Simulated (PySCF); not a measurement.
C$_{2}$H$_{5}$O$_{2}$ (SMILES CC(=O)[OH2+]), charge +1, singlet, at the geometry of the source list. Base run: PySCF with HF/6-31G, TDHF.

The PySCF input:
```python
from pyscf import gto, scf, tdscf

mol = gto.Mole()
mol.atom = '''
    C    -0.079431    0.610480   -0.069171
    O     0.086953    1.816004   -0.069171
    O    -1.315880    0.040884   -0.069171
    H    -1.947077    0.789502   -0.069171
    C     0.994345   -0.436828   -0.069171
    H     1.968758    0.047785   -0.069171
    H     0.889230   -1.072433    0.812576
    H     0.889230   -1.072433   -0.950918
    H    -1.486130   -0.722963    0.553366
'''
mol.basis = '6-31g'
mol.charge = 1
mol.spin = 0
mol.verbose = 4
mol.build()

mf = scf.RHF(mol)
mf.kernel()
td = mf.TDHF()
td.nstates = 5
td.kernel()
td.analyze()
```

The base run was repeated with changes; each row names its change, and settings that it needs were set with it.

| change | first excitation (eV) | oscillator strength of the first | second (eV) | core-seconds (rough) |
|---|---|---|---|---|
| base | 5.59 | 0.002 | 9.19 | 6 |
| functional = bhandhlyp | (withheld) | 0.002 | (withheld) | 50 |
| basis = 6-31G* | (withheld) | 0.002 | (withheld) | 10 |
| states = triplets; response = Tamm-Dancoff | 4.76 | - | 4.97 | 2 |
| response = Tamm-Dancoff | (withheld) | (withheld) | (withheld) | 2 |
| conv_tol = 1e-3 | 5.59 | 0.002 | 9.19 | 3 |
| functional = b3lyp | 5.35 | 0.002 | 7.01 | 50 |
| nstates = 10 | 5.59 | 0.002 | 9.19 | 5 |
| guess vectors = 13 for 5 states | 5.59 | 0.002 | 9.19 | 5 |
| functional = lc_wpbe | 5.35 | 0.002 | 8.51 | 80 |

**Question.** Some entries are withheld; supply them.

**Answer.** 
- functional = bhandhlyp, first excitation (eV): 5.42
- functional = bhandhlyp, second (eV): 8.28
- basis = 6-31G*, first excitation (eV): 5.88
- basis = 6-31G*, second (eV): 9.28
- response = Tamm-Dancoff, first excitation (eV): 5.80
- response = Tamm-Dancoff, oscillator strength of the first: 0.003
- response = Tamm-Dancoff, second (eV): 9.56

An iterative solver can miss low states, so a row lists the states that it found.
